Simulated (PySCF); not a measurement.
# (2s)-2-methoxypropanenitrile: runs on many settings, part 2 of 2

PySCF 2.14.0. Atoms count from 0.

### 5 Spin-spin couplings: wB97X/pcseg-1 in water

Job settings and geometry (Å):

```
{"job": {"kind": "j", "xc": "wB97X", "basis": "pcseg-1", "solvent": "water", "scf": {"guess": "atom"}}, "charge": 0, "multiplicity": 1}
C      1.937516    -0.142777     0.022144
O      0.698769    -0.096379     0.686635
C     -0.423173    -0.152221    -0.172214
C     -1.681729    -0.255862     0.690128
C     -0.508836     1.029801    -1.022289
N     -0.558286     1.962526    -1.680893
H      2.039943    -1.066340    -0.562458
H      2.697489    -0.120200     0.800363
H      2.072557     0.715937    -0.645375
H     -0.342897    -1.031907    -0.840368
H     -1.625408    -1.154641     1.297893
H     -2.567200    -0.294875     0.060950
H     -1.743134     0.607426     1.347755
```

Level: wB97X/pcseg-1 indirect spin-spin coupling, non-relativistic, IEF-PCM water.

Log:

```text
final grid: 104640 points
cycle   1  E = -286.2936358909  dE =  1.866e+00  |g| = 8.606e-01  |ddm| = 3.662e+00
cycle   2  E = -286.3064502872  dE = -1.281e-02  |g| = 8.804e-01  |ddm| = 1.401e+00
cycle   3  E = -286.4555565720  dE = -1.491e-01  |g| = 1.303e-01  |ddm| = 6.806e-01
cycle   4  E = -286.4593943735  dE = -3.838e-03  |g| = 3.795e-02  |ddm| = 1.231e-01
cycle   5  E = -286.4596973372  dE = -3.030e-04  |g| = 1.500e-02  |ddm| = 4.398e-02
cycle   6  E = -286.4597431496  dE = -4.581e-05  |g| = 3.266e-03  |ddm| = 1.525e-02
cycle   7  E = -286.4597457137  dE = -2.564e-06  |g| = 7.688e-04  |ddm| = 4.413e-03
cycle   8  E = -286.4597459373  dE = -2.236e-07  |g| = 1.875e-04  |ddm| = 1.652e-03
cycle   9  E = -286.4597459527  dE = -1.541e-08  |g| = 3.615e-05  |ddm| = 5.047e-04
cycle  10  E = -286.4597459534  dE = -6.759e-10  |g| = 1.402e-05  |ddm| = 9.787e-05
converged SCF energy = -286.4597459534

Indirect spin-spin couplings (Hz)
  i      j    bonds     total        FC       PSO       DSO        SD
  0 C    1 O    1      8.267     9.585    -1.200    -0.118         -
  0 C    2 C    2     -1.652    -1.359    -0.272    -0.021         -
  0 C    3 C    3      3.785     3.847     0.036    -0.098         -
  0 C    4 C    3      0.498     0.479    -0.014     0.033         -
  0 C    6 H    1    134.143   133.319     0.056     0.768         -
  0 C    7 H    1    136.022   135.310    -0.016     0.728         -
  0 C    8 H    1    134.565   133.724     0.044     0.796         -
  0 C    9 H    3      2.374     2.328     0.019     0.027         -
  0 C   10 H    4     -0.295    -0.183     0.190    -0.302         -
  0 C   11 H    4      1.002     1.125     0.265    -0.388         -
  0 C   12 H    4     -0.311    -0.193     0.224    -0.341         -
  1 O    2 C    1     12.451    13.095    -0.488    -0.156         -
  1 O    3 C    2     -8.253    -8.262     0.022    -0.013         -
  1 O    4 C    2     -1.125    -1.595     0.496    -0.025         -
  1 O    5 N    3      0.192     0.393    -0.137    -0.018    -0.046
  1 O    6 H    2     -2.288    -1.864    -0.557     0.133         -
  1 O    7 H    2    -12.229   -11.547    -0.750     0.068         -
  1 O    8 H    2     -2.401    -1.900    -0.627     0.126         -
  1 O    9 H    2     -2.578    -2.161    -0.495     0.078         -
  1 O   10 H    3     -1.635    -1.498    -0.087    -0.049         -
  1 O   11 H    3    -11.237   -11.327    -0.155     0.245         -
  1 O   12 H    3     -1.912    -1.726    -0.129    -0.057         -
  2 C    3 C    1     47.204    47.349    -0.383     0.238         -
  2 C    4 C    1     73.858    75.139    -1.604     0.323         -
  2 C    5 N    2      1.579     1.305     0.324     0.056    -0.106
  2 C    6 H    3      1.835     1.844    -0.048     0.040         -
  2 C    7 H    3      9.989    10.212     0.343    -0.565         -
  2 C    8 H    3      2.192     2.207    -0.011    -0.003         -
  2 C    9 H    1    150.404   149.395    -0.177     1.186         -
  2 C   10 H    2     -2.560    -2.575     0.030    -0.016         -
  2 C   11 H    2      1.779     1.660     0.149    -0.031         -
  2 C   12 H    2     -3.830    -3.804    -0.005    -0.021         -
  3 C    4 C    2     -1.691    -1.722    -0.018     0.049         -
  3 C    5 N    3     -0.960    -1.034     0.038     0.031     0.005
  3 C    6 H    4     -0.236    -0.164     0.198    -0.270         -
  3 C    8 H    4     -0.359    -0.260     0.227    -0.326         -
  3 C    9 H    2     -3.539    -3.513     0.104    -0.130         -
  3 C   10 H    1    130.679   129.362     0.645     0.672         -
  3 C   11 H    1    127.270   125.923     0.688     0.659         -
  3 C   12 H    1    127.201   125.860     0.644     0.697         -
  4 C    5 N    1    -32.649   -27.796     0.722    -0.013    -5.563
  4 C    6 H    4      0.586     0.568     0.049    -0.031         -
  4 C    7 H    4     -0.392    -0.314     0.202    -0.280         -
  4 C    8 H    4      0.554     0.354    -0.235     0.434         -
  4 C    9 H    2     -2.937    -2.943    -0.107     0.114         -
  4 C   10 H    3      9.083     9.147     0.308    -0.372         -
  4 C   11 H    3      1.042     0.934    -0.074     0.182         -
  4 C   12 H    3      3.191     3.074    -0.044     0.161         -
  5 N    8 H    5     -0.211    -0.283     0.168    -0.046    -0.050
  5 N    9 H    3     -1.987    -1.800    -0.367     0.188    -0.008
  5 N   10 H    4     -0.411    -0.472    -0.149     0.181     0.029
  6 H    7 H    2     -8.514    -7.846     1.927    -2.595         -
  6 H    8 H    2     -5.129    -4.585     1.785    -2.329         -
  6 H    9 H    4      1.212     0.622    -1.132     1.721         -
  6 H   10 H    5     -0.197     0.002     0.374    -0.574         -
  6 H   11 H    5     -0.470    -0.139     0.721    -1.052         -
  6 H   12 H    5     -0.347     0.111     0.966    -1.423         -
  7 H    8 H    2     -8.440    -7.801     1.892    -2.531         -
  7 H    9 H    4     -0.784    -0.176     1.201    -1.809         -
  7 H   10 H    5     -0.329    -0.020     0.606    -0.916         -
  7 H   11 H    5     -0.384     0.086     1.007    -1.478         -
  7 H   12 H    5     -0.339    -0.017     0.652    -0.974         -
  8 H    9 H    4      0.578     0.729     0.381    -0.532         -
  8 H   10 H    5     -0.421     0.046     0.966    -1.433         -
  8 H   11 H    5     -0.512    -0.112     0.829    -1.228         -
  8 H   12 H    5     -0.317    -0.002     0.604    -0.919         -
  9 H   10 H    3      3.410     3.425     0.252    -0.266         -
  9 H   11 H    3      1.293     1.309     0.281    -0.298         -
  9 H   12 H    3      8.838     9.752     1.857    -2.771         -
 10 H   11 H    2     -9.657    -9.044     2.102    -2.715         -
 10 H   12 H    2     -8.822    -8.290     2.001    -2.533         -
 11 H   12 H    2     -9.152    -8.593     2.060    -2.619         -
```

Run time: 15 s. Hardware: 1 thread of Arm Neoverse V1, shared host; peak memory 0.67 GiB.

This basis has no tight s functions, so the Fermi-contact terms are rough.

In short: J(C2,H9) 150.4 Hz, J(C0,H6) 134.9 Hz, J(C3,H10) 128.4 Hz (means over like pairs).

### 6 Nuclear shieldings: PBE0/STO-3G

Settings changed since step 5:

```diff
@@ -1,2 +1,2 @@
-{"job": {"kind": "j", "xc": "wB97X", "basis": "pcseg-1", "solvent": "water", "scf": {"guess": "atom"}}, "charge": 0, "multiplicity": 1}
+{"job": {"kind": "nmr", "xc": "PBE0", "basis": "STO-3G", "pop": false, "scf": {"damp": 0.1}}, "charge": 0, "multiplicity": 1}
 C      1.937516    -0.142777     0.022144
```

Method: GIAO PBE0/STO-3G NMR shielding, non-relativistic, gas phase.

Log:

```text
damping 0.10 in the first 6 cycles
final grid: 104640 points
cycle   1  E = -282.4975049458  dE =  9.143e-01  |g| = 6.448e-01  |ddm| = 4.669e+00
cycle   2  E = -282.3316116564  dE =  1.659e-01  |g| = 1.045e+00  |ddm| = 1.747e+00
cycle   3  E = -281.9285055941  dE =  4.031e-01  |g| = 1.485e+00  |ddm| = 2.547e+00
cycle   4  E = -280.5609992168  dE =  1.368e+00  |g| = 2.587e+00  |ddm| = 4.807e+00
cycle   5  E = -280.5110190267  dE =  4.998e-02  |g| = 2.166e+00  |ddm| = 5.661e+00
cycle   6  E = -274.8644928911  dE =  5.647e+00  |g| = 3.681e+00  |ddm| = 8.936e+00
cycle   7  E = -275.0111837697  dE = -1.467e-01  |g| = 3.653e+00  |ddm| = 1.140e+01
cycle   8  E = -280.5518205381  dE = -5.541e+00  |g| = 2.104e+00  |ddm| = 8.032e+00
cycle   9  E = -282.5056084017  dE = -1.954e+00  |g| = 6.122e-01  |ddm| = 3.561e+00
cycle  10  E = -282.5957551634  dE = -9.015e-02  |g| = 2.831e-01  |ddm| = 1.049e+00
cycle  11  E = -282.6159882845  dE = -2.023e-02  |g| = 1.275e-01  |ddm| = 3.602e-01
cycle  12  E = -282.6194903057  dE = -3.502e-03  |g| = 5.767e-02  |ddm| = 1.010e-01
cycle  13  E = -282.6202943551  dE = -8.040e-04  |g| = 2.153e-02  |ddm| = 7.839e-02
cycle  14  E = -282.6204150000  dE = -1.206e-04  |g| = 3.109e-03  |ddm| = 2.353e-02
cycle  15  E = -282.6204177015  dE = -2.701e-06  |g| = 9.003e-04  |ddm| = 4.432e-03
cycle  16  E = -282.6204179140  dE = -2.125e-07  |g| = 8.963e-05  |ddm| = 9.159e-04
cycle  17  E = -282.6204179163  dE = -2.382e-09  |g| = 2.053e-05  |ddm| = 1.329e-04
cycle  18  E = -282.6204179165  dE = -1.305e-10  |g| = 3.283e-06  |ddm| = 3.048e-05
converged SCF energy = -282.6204179165

GIAO shielding tensors (ppm)
atom      isotropic    diamagn.    paramagn.     s11        s22        s33       span
  0 C      185.684     246.795     -61.110    160.887    164.999    231.168     70.281
  1 O      355.122     375.075     -19.952    330.497    338.305    396.564     66.068
  2 C      178.531     246.119     -67.588    156.015    165.308    214.270     58.256
  3 C      215.376     244.008     -28.631    205.673    210.034    230.421     24.749
  4 C      144.785     267.490    -122.705     67.462     73.402    293.492    226.030
  5 N       68.529     321.576    -253.047    -57.328    -40.249    303.163    360.491
  6 H       31.053      30.877       0.176     27.311     28.533     37.315     10.004
  7 H       30.366      29.523       0.843     25.920     27.117     38.060     12.139
  8 H       30.590      31.194      -0.604     26.296     29.673     35.800      9.505
  9 H       30.360      31.629      -1.269     27.242     28.145     35.693      8.452
 10 H       31.388      29.671       1.717     25.761     28.646     39.756     13.995
 11 H       31.602      29.347       2.256     26.426     28.985     39.396     12.970
 12 H       31.269      29.931       1.337     26.500     28.985     38.320     11.820
```

It took 3.6 s on 1 thread of Arm Neoverse V1, shared host.

The references, computed at this level on geometries of the same kind, shield at (ppm): ¹H TMS 33.02, ¹³C TMS 236.2, ¹⁵N NH3 296.4, ¹⁷O H2O 343.5. Their shielding less the atom's gives the shift. The references are single molecules in the gas phase, so shifts against H2O, NH3, PH3, H3PO4 or CFCl3 are not on the usual liquid scales and can be off by tens of ppm. Atoms listed in one row are averaged.

```csv
atoms,environment,σ (ppm),δ (ppm)
C4,nitrile carbon,144.8,91.4
C2,"sp3 CH bonded to O, α to a nitrile",178.5,57.6
C0,methyl carbon bonded to O,185.7,50.5
C3,methyl carbon,215.4,20.8
H9,"hydrogen on an sp3 CH bonded to O, α to a nitrile",30.36,2.66
"H6, H7, H8",hydrogen on a methyl carbon bonded to O,30.67,2.35
"H10, H11, H12",hydrogen on a methyl carbon,31.42,1.60
O1,ether oxygen,355.1,-11.6
N5,nitrile nitrogen,68.5,227.9
```

### 7 Side by side: spin-spin couplings

Couplings (Hz), each a mean over the pairs like the one named, with basis size and wall time:

```csv
run,C2–H9,C0–H6,C3–H10,C2–C4,C2–C3,O1–C2,C0–O1,functions,time
PBE0/6-311G** in methanol,141.0,129.4,121.6,67.5,36.0,24.0,22.1,150,27 s
mPW1PW91/cc-pVDZ,157.3,137.9,135.3,82.1,52.6,15.4,11.7,119,12 s
wB97X/pcseg-1 in water,150.4,134.9,128.4,73.9,47.2,12.5,8.3,119,15 s
```

### 8 Outcome

The summary covers parts 1 to 2.

| quantity | value |
| --- | --- |
| largest coupling of the table (PBE0/6-311G**) | ¹J(C,H) C2–H9, 141.0 Hz |
| ¹³C shifts against TMS (PBE0/STO-3G) | 91.4, 57.6, 50.5, 20.8 ppm |
| ¹H shifts against TMS (PBE0/STO-3G, means over atoms taken as alike) | 2.66, 2.35, 1.60 ppm |
| ¹⁷O shifts against H2O (PBE0/STO-3G) | -11.6 ppm |
| ¹⁵N shifts against NH3 (PBE0/STO-3G) | 227.9 ppm |
| range of J(C2,H9), mean over like pairs | 141.0 to 157.3 Hz |
| property runs in this session | 5, of which 1 failed and 1 gave unsound results |

Single values in the summary come from the first run of each kind that ended normally (PBE0/STO-3G; PBE0/6-311G**), which need not be the best level. A minimal basis gives no usable values, so read them as a test of settings alone. In the run at PBE0/6-311G**, the largest coupling of the table is C2–H9, 141.0 Hz, of which the Fermi-contact term gives 139.9 Hz. Couplings across rotatable bonds belong to this one conformer; where others are populated, the observed values are averages. At PBE0/STO-3G: The widest tensor belongs to N5: span 360 ppm, with a paramagnetic part of -253 ppm. The coupling C2–H9, as a mean over pairs of its kind, runs from 141.0 Hz (PBE0/6-311G** in methanol) to 157.3 Hz (mPW1PW91/cc-pVDZ). Couplings from bases without tight functions are rough.
